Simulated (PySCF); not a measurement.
Species: 1-isocyanoprop-2-yne, C4H3N.
Structure used (PBE0-D3(BJ)/def2-SVP), in Å, numbered top down from 1:
```xyz
8
C4H3N angstrom
C      2.672   -0.043    0.396
N      1.554   -0.364    0.241
C      0.205   -0.748    0.051
C     -0.703    0.386   -0.104
C     -1.472    1.309   -0.234
H     -0.110   -1.362    0.912
H      0.145   -1.397   -0.839
H     -2.153    2.132   -0.351
```

All values: CAM-B3LYP/def2-SVPD (PySCF, non-relativistic), on one gas-phase PBE0-D3(BJ)/def2-SVP geometry that isn't relaxed in the solvent. The solvent is an IEF-PCM continuum (van der Waals radii × 1.2), and excitations are vertical TDDFT with non-equilibrium linear response and a frozen core. Only the electrostatic response of the medium enters.

| run | E − E(gas) (kcal/mol) | HOMO (eV) | HOMO–LUMO gap (eV) | dipole (D) | lowest singlet (eV) | static polarisability (au) |
| --- | --- | --- | --- | --- | --- | --- |
| gas | 0.00 | -9.85 | 10.74 | 3.62 | 6.38 | 49.6 |
| P | -5.60 | -9.65 | 10.79 | 4.38 | 6.40 | 61.1 |
| Q | -4.88 | -9.67 | 10.79 | 4.28 | 6.40 | 59.4 |

Question: The runs were made in chloroform and tetrahydrofuran. Which run belongs to which solvent?

Answer: P = tetrahydrofuran, Q = chloroform. The dielectric constants are 4.711 (chloroform), 7.426 (tetrahydrofuran), and the energy falls further as ε rises. The optical constants n² used for the excitations are 2.09, 1.97 in the same order. In this model the ground state sees the solvent through ε alone.

Question: How constant is the ratio of the lowering to (ε − 1)/(2ε + 1)?

Answer: 
```
        solvent  (ε − 1)/(2ε + 1)  E − E(gas) (kcal/mol)  ratio (kcal/mol)  polarisation term (kcal/mol)
     chloroform             0.356                  -4.88             -13.7                         -5.56
tetrahydrofuran             0.405                  -5.60             -13.8                         -6.50
```

The ratio changes by +0.9 % in size from chloroform to tetrahydrofuran. The polarisation term is half the interaction of the solute with the induced surface charges.

The run took 8.9 s wall on one thread of an Intel Xeon Platinum 8259CL at 2.50 GHz (shared host), and the process peaked at 0.58 GiB of memory. This is the whole response run at CAM-B3LYP/def2-SVPD in tetrahydrofuran, SCF included.
